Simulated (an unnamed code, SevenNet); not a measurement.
**Rutile GeO2: volume per atom by level of theory**

No measured value is used here.

| level (code) | value (Å³/atom) |
|---|---|
| SevenNet-0 | 9.75 |
| LDA (unnamed code) | 9.16 |
| BLYP (unnamed code) | 10.04 |
| PBE (unnamed code) | 9.75 |
| revPBE (unnamed code) | 9.93 |
| PBEsol-D3(BJ) (unnamed code) | 9.31 |
| r²SCAN-D4 (unnamed code) | 9.24 |
| HSE06 (unnamed code) | 9.27 |

Cutoffs and k meshes differ between the levels. The unnamed code's density-functional and Hartree–Fock values are scalar-relativistic unless marked +SOC, with PAW data made under PBE.

Machine-learned potentials (SevenNet-0) are trained on DFT data: a solid inside that data is no test of them.

The unnamed code is an electronic-structure program.
